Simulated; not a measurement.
`O[SiH2]O`. The species carries charge 0 and has multiplicity 1.

```xyz
7

O    -0.368    0.691   -1.221
Si    0.294   -0.304   -0.095
O    -0.266   -0.035    1.425
H    -1.305    0.601   -1.400
H    -0.051   -1.721   -0.354
H     1.747   -0.036   -0.194
H    -0.051    0.803    1.838
```

Question: What are the harmonic wavenumbers in cm⁻¹ at PBE0-D4/def2-TZVP (finite differences of forces, unscaled)? (An estimate is asked.)

Answer: Computed: 247, 284, 367, 618, 750, 823, 873, 888, 925, 968, 969, 2245, 2248, 3920, 3922.

Question: Is this a minimum?

Answer: Yes, all 15 modes are real.

Question: Give the ideal-gas thermochemistry at 298.15 K and 1 bar (rigid rotor, harmonic oscillator; point group C2, symmetry number 2).

Answer: Zero-point energy 119.9 kJ/mol; H(298) − E = 134.7 kJ/mol; entropy 276.7 J/(mol·K), of which translation 160.7, rotation 91.5, vibration 24.5; G(298) − E = 52.1 kJ/mol.

Question: And at 400, 500, 600, 800 and 1000 K?

Answer: 
| T (K) | H − E (kJ/mol) | S (J/mol/K) | G − E (kJ/mol) |
| --- | --- | --- | --- |
| 400 | 143.0 | 300.6 | 22.7 |
| 500 | 152.4 | 321.5 | -8.4 |
| 600 | 162.7 | 340.3 | -41.5 |
| 800 | 185.3 | 372.7 | -112.9 |
| 1000 | 209.7 | 399.9 | -190.3 |

Question: Rotational constants (cm⁻¹)?

Answer: 0.7833, 0.2426, 0.204.

Wall-clock times of runs on this molecule (7 atoms): PBE0-D4/def2-TZVP relaxation, 6 s; PBE0-D4/def2-TZVP vibrational analysis, 27 s. They ran on 4 threads of Arm Neoverse V1. The hosts were shared, so the times are rough. The program was a development build.
